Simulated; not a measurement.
Several starts with the same atoms were relaxed. SiH3. Multiplicity 2 throughout.

Calculation: frozen-core MP2/def2-TZVP, unrestricted.

|  | start | first stationary point | final structure | point group | ΔE (kcal/mol) |
|---|---|---|---|---|---|
| A | T-shaped | first-order saddle (D3h; trigonal planar; against the end: sorted bond angles differing by up to 9°) | same bonds, pyramidal, angles summing to 333° | C3v | 0.0 |
| B | trigonal planar | first-order saddle (D3h; trigonal planar; against the end: sorted bond angles differing by up to 9°) | same bonds, pyramidal, angles summing to 334° | C3v | 0.0 |
| C | pyramidal, angles summing to 284° | minimum | same bonds, pyramidal, angles summing to 334° | C3v | 0.0 |

A symmetric start tends to keep its symmetry and may stop on a saddle point; such points were followed down their imaginary modes. ΔE is the electronic energy of the final structure above the lowest one found. Bonds are judged by distance (1.2 times the sum of covalent radii, 1.32 for bridging hydrogen, 1.5 where pieces are held stiffly; atoms across a flat four-ring of two O, N, S or halogen bridges, and doubly bridged s-block atoms, are not joined). An optimiser finds the nearest stationary point, so a lower structure may exist.
